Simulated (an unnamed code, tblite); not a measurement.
Elastic constant C33 (GPa) of solids drawn from the class of tetrahedrally bonded semiconductors and semimetals, at two levels: GFN1-xTB tight binding with its D3(BJ) term, in tblite, supercell at the zone centre, Fermi filling at 1000 K (free energies), no spin polarisation (tblite), and r²SCAN (plane waves, PAW; the unnamed code).

```json
[
 {"solid": "wurtzite CdS", "GFN1-xTB": "56.2", "r²SCAN": "92.6", "shift (%)": "+65"},
 {"solid": "wurtzite AlN", "GFN1-xTB": "179", "r²SCAN": "385", "shift (%)": "+115"},
 {"solid": "2H-SiC", "GFN1-xTB": "468", "r²SCAN": "575", "shift (%)": "+23"},
 {"solid": "wurtzite BN (high-pressure phase)", "GFN1-xTB": "1041", "r²SCAN": "1064", "shift (%)": "+2.2"},
 {"solid": "wurtzite ZnO", "GFN1-xTB": "58.3", "r²SCAN": "221", "shift (%)": "+279"},
 {"solid": "wurtzite GaN", "GFN1-xTB": "194", "r²SCAN": "401", "shift (%)": "+107"}
]
```

The shifts run from +2.2 % to +279 %, with a median of +86 %.

Of 6 rows, r²SCAN is the larger in 6 and the smaller in 0.

The unnamed code's runs of these crystals have no spin polarisation.

Each level is taken at its own relaxed cell. Caveats: the method was fitted mainly to molecules (GFN1-xTB: wurtzite CdS, wurtzite AlN, 2H-SiC, wurtzite BN, wurtzite ZnO, wurtzite GaN); the relaxed volume lies over a fifth above r²SCAN's (GFN1-xTB: wurtzite AlN, wurtzite ZnO); the run uses a supercell at the zone centre in place of a k mesh (GFN1-xTB: wurtzite CdS, wurtzite AlN, 2H-SiC, wurtzite BN, wurtzite ZnO, wurtzite GaN). The unnamed code's density-functional and Hartree–Fock values are scalar-relativistic unless marked +SOC, with PAW data made under PBE.
